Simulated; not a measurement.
Born–Oppenheimer molecular dynamics of CH$_{6}$BCl (9 atoms, charge 0, multiplicity 1). It starts at the highest image of a converged band, a first-order saddle point between two minima.

All numbers below come from an electronic-structure code, RKS CAM-B3LYP/6-31G*.

| Quantity | Value |
| --- | --- |
| ensemble | NVE (velocity Verlet) |
| time step | 0.5 fs |
| steps asked | 200 |
| starting velocities drawn for | 100 K |
| seed | 6707 |

Frames 1 fs apart, positions in Å.

Velocities at 30 fs (Å/ps):

```
B -3.66 -29.42 -15.79
C 2.76 8.50 17.73
H 4.36 17.56 18.05
H -4.70 28.82 24.64
H -4.98 4.56 6.04
H -8.26 -12.74 2.28
H 5.15 -13.17 0.15
Cl 0.58 4.65 -3.65
H -5.46 25.79 35.16
```

```xyz
9
Properties=species:S:1:pos:R:3 time_fs=30 energy_less_start_eV=-1.089 T=1304
B -0.052 -0.532 0.098
C 0.003 0.156 2.150
H -0.938 0.203 2.687
H 0.865 0.021 2.810
H 0.125 1.033 1.571
H 1.027 -0.091 -0.146
H -1.042 0.078 -0.166
Cl -0.295 -2.407 0.280
H -0.005 -0.756 1.681
9
Properties=species:S:1:pos:R:3 time_fs=31 energy_less_start_eV=-1.164 T=1387
B -0.056 -0.562 0.082
C 0.005 0.165 2.169
H -0.934 0.221 2.706
H 0.860 0.051 2.836
H 0.120 1.042 1.575
H 1.019 -0.105 -0.144
H -1.037 0.064 -0.166
Cl -0.294 -2.402 0.276
H -0.011 -0.742 1.709
9
Properties=species:S:1:pos:R:3 time_fs=32 energy_less_start_eV=-1.309 T=1546
B -0.060 -0.593 0.066
C 0.008 0.176 2.190
H -0.932 0.239 2.728
H 0.855 0.084 2.864
H 0.118 1.056 1.574
H 1.011 -0.124 -0.143
H -1.032 0.048 -0.166
Cl -0.294 -2.397 0.272
H -0.018 -0.753 1.724
9
Properties=species:S:1:pos:R:3 time_fs=33 energy_less_start_eV=-1.417 T=1664
B -0.064 -0.624 0.049
C 0.011 0.189 2.212
H -0.931 0.259 2.753
H 0.852 0.119 2.893
H 0.116 1.071 1.571
H 1.004 -0.147 -0.144
H -1.027 0.031 -0.166
Cl -0.293 -2.392 0.268
H -0.025 -0.778 1.730
9
Properties=species:S:1:pos:R:3 time_fs=34 energy_less_start_eV=-1.429 T=1678
B -0.069 -0.655 0.033
C 0.014 0.202 2.235
H -0.930 0.280 2.780
H 0.850 0.154 2.925
H 0.115 1.084 1.570
H 0.999 -0.173 -0.146
H -1.025 0.013 -0.167
Cl -0.292 -2.387 0.264
H -0.032 -0.804 1.735
9
Properties=species:S:1:pos:R:3 time_fs=35 energy_less_start_eV=-1.394 T=1641
B -0.073 -0.686 0.015
C 0.016 0.216 2.257
H -0.929 0.301 2.807
H 0.851 0.190 2.958
H 0.114 1.090 1.573
H 0.996 -0.203 -0.150
H -1.025 -0.006 -0.169
Cl -0.291 -2.382 0.260
H -0.036 -0.818 1.747
9
Properties=species:S:1:pos:R:3 time_fs=36 energy_less_start_eV=-1.378 T=1624
B -0.078 -0.716 -0.002
C 0.018 0.229 2.280
H -0.927 0.323 2.834
H 0.852 0.226 2.991
H 0.113 1.089 1.579
H 0.995 -0.236 -0.157
H -1.026 -0.027 -0.172
Cl -0.291 -2.377 0.255
H -0.038 -0.814 1.770
9
Properties=species:S:1:pos:R:3 time_fs=37 energy_less_start_eV=-1.404 T=1652
B -0.082 -0.744 -0.020
C 0.020 0.242 2.302
H -0.923 0.346 2.860
H 0.853 0.261 3.021
H 0.112 1.081 1.591
H 0.996 -0.272 -0.164
H -1.030 -0.048 -0.176
Cl -0.290 -2.374 0.250
H -0.037 -0.789 1.804
9
Properties=species:S:1:pos:R:3 time_fs=38 energy_less_start_eV=-1.436 T=1686
B -0.086 -0.770 -0.038
C 0.021 0.254 2.324
H -0.917 0.369 2.884
H 0.853 0.295 3.048
H 0.111 1.069 1.605
H 0.999 -0.310 -0.174
H -1.035 -0.069 -0.182
Cl -0.290 -2.371 0.246
H -0.032 -0.746 1.851
9
Properties=species:S:1:pos:R:3 time_fs=39 energy_less_start_eV=-1.406 T=1652
B -0.089 -0.792 -0.057
C 0.022 0.266 2.348
H -0.910 0.393 2.907
H 0.852 0.327 3.072
H 0.110 1.055 1.619
H 1.003 -0.348 -0.186
H -1.041 -0.091 -0.189
Cl -0.289 -2.369 0.241
H -0.025 -0.696 1.903
9
Properties=species:S:1:pos:R:3 time_fs=40 energy_less_start_eV=-1.303 T=1540
B -0.092 -0.811 -0.077
C 0.023 0.279 2.372
H -0.903 0.418 2.930
H 0.849 0.358 3.091
H 0.110 1.044 1.631
H 1.008 -0.386 -0.200
H -1.048 -0.113 -0.198
Cl -0.289 -2.369 0.236
H -0.014 -0.652 1.955
9
Properties=species:S:1:pos:R:3 time_fs=41 energy_less_start_eV=-1.242 T=1475
B -0.095 -0.825 -0.098
C 0.024 0.294 2.398
H -0.898 0.445 2.952
H 0.846 0.388 3.109
H 0.111 1.039 1.638
H 1.014 -0.423 -0.215
H -1.054 -0.134 -0.208
Cl -0.289 -2.370 0.232
H -0.003 -0.631 2.000
```

Of the whole run (100 fs, mean temperature of the second half 1926 K): The conserved energy stayed within 0.23 meV per atom of its start (net change 0.0028 meV per atom), so the integration is sound. The kinetic energy rose, since the run started high on the potential surface and went downhill. It ends in pieces (BClH2 + CH4), so much of that is their flight and rotation, not heat. A run of 0.1 ps of so small a system gives no equilibrium averages. The orbitals stay closed-shell, which can raise the energy where a bond breaks towards radicals; this wasn't checked here.

The run took 4 min on 2 threads of Arm Neoverse V1, with other jobs on the host, peak memory 0.12 GiB.
